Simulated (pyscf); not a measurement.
F–SnH₂–SnH₃ + H₂ → H₃Sn–SnH₃ + HF, a four-centre exchange (singlet surface; F–Sn, H–H broken, H–Sn, F–H formed). PySCF, gas phase, ωB97X-D3(BJ)/def2-SVP geometries. Energies in kJ/mol from the separated reactants.

Small-basis levels: PySCF, no dispersion term, spherical d functions. AM1 to PM7: differences of heats of formation from MOPAC. Cost: rough CPU time at the saddle relative to B3LYP/6-31G*+LANL2DZ, from one job on a shared machine.

| level | barrier | reaction energy | cost |
|---|---|---|---|
| SVWN5/6-31G*+LANL2DZ | 94.2 | +69.6 | 0.9 |
| BP86/6-31G*+LANL2DZ | 146.3 | +80.5 | 1 |
| PBE/6-31G*+LANL2DZ | 138.3 | +80.3 | 1 |
| B3LYP/6-31G*+LANL2DZ | … | +86.7 | 1 |
| PBE/def2-SVP | … | +42.4 | 5 |
| B3LYP/def2-SVP | 132.4 | +42.1 | 3 |
| AM1 | 221.1 | +26.8 | – |
| ωB97M-D3(BJ)/def2-TZVP | … | +35.4 | – |

Question: Fill in the missing entries.

Answer: 
- B3LYP/6-31G*+LANL2DZ, barrier: 169.9
- PBE/def2-SVP, barrier: 104.7
- ωB97M-D3(BJ)/def2-TZVP, barrier: 149.0

Against the last row the barrier runs from -54.8 (SVWN5/6-31G*+LANL2DZ) to +72.2 kJ/mol (AM1). ωB97M-D3(BJ)/def2-TZVP has limits of its own. At the saddle there is also a short H–Sn contact that neither side keeps. One saddle was located; it need not be the lowest between these sides. Tin carries the def2 core potential in the def2 rows and that of LANL2DZ in the LANL2DZ rows, without spin-orbit coupling.
